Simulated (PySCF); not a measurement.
Gas-phase reaction: 5 C2HF3 + F2 = 4 C2F4 + C2H5F

Computed with PySCF and rigid-rotor harmonic-oscillator thermochemistry at 1 bar. † marks an energy on the PBE0/def2-TZVP geometry and frequencies; other levels use their own. MP2 freezes the core. 6-31G* has spherical d functions here. All species are closed-shell singlets. MP2 isn't extrapolated to the basis-set limit; its ΔH°(298 K) is -520.5 kJ in def2-SVP and -502.0 kJ in def2-TZVPP. The harmonic model lacks anharmonicity and excited electronic states, which grow with temperature; levels with a mode under 35 cm⁻¹ are left out. Internal rotation in C2H5F is treated as a harmonic vibration of one conformer, which makes the entropy rough.

ΔH° and ΔS° at 298 K: BLYP/def2-TZVP† -431 kJ, -202 J/K; HF/6-31G* -526 kJ, -204 J/K; HF/def2-TZVP† -512 kJ, -202 J/K; M06-2X/def2-TZVP† -508 kJ, -202 J/K; MP2/def2-TZVPP† -502 kJ, -202 J/K; PBE/def2-SVP -505 kJ, -200 J/K.

### Question
With the heat capacities included, give log10 K (1 bar) at 500, 600, 800, 1200, 1800 K from BLYP/def2-TZVP†, HF/6-31G*, HF/def2-TZVP†, M06-2X/def2-TZVP†, MP2/def2-TZVPP†, PBE/def2-SVP.

### Answer
```json
[
 {"T (K)": "500", "BLYP/def2-TZVP†": "34.5", "HF/6-31G*": "44.3", "HF/def2-TZVP†": "42.9", "M06-2X/def2-TZVP†": "42.5", "MP2/def2-TZVPP†": "41.9", "PBE/def2-SVP": "42.4"},
 {"T (K)": "600", "BLYP/def2-TZVP†": "27.0", "HF/6-31G*": "35.2", "HF/def2-TZVP†": "34.0", "M06-2X/def2-TZVP†": "33.7", "MP2/def2-TZVPP†": "33.2", "PBE/def2-SVP": "33.6"},
 {"T (K)": "800", "BLYP/def2-TZVP†": "17.6", "HF/6-31G*": "23.7", "HF/def2-TZVP†": "22.9", "M06-2X/def2-TZVP†": "22.6", "MP2/def2-TZVPP†": "22.3", "PBE/def2-SVP": "22.6"},
 {"T (K)": "1200", "BLYP/def2-TZVP†": "8.3", "HF/6-31G*": "12.4", "HF/def2-TZVP†": "11.8", "M06-2X/def2-TZVP†": "11.7", "MP2/def2-TZVPP†": "11.4", "PBE/def2-SVP": "11.7"},
 {"T (K)": "1800", "BLYP/def2-TZVP†": "2.2", "HF/6-31G*": "4.9", "HF/def2-TZVP†": "4.5", "M06-2X/def2-TZVP†": "4.4", "MP2/def2-TZVPP†": "4.2", "PBE/def2-SVP": "4.5"}
]
```
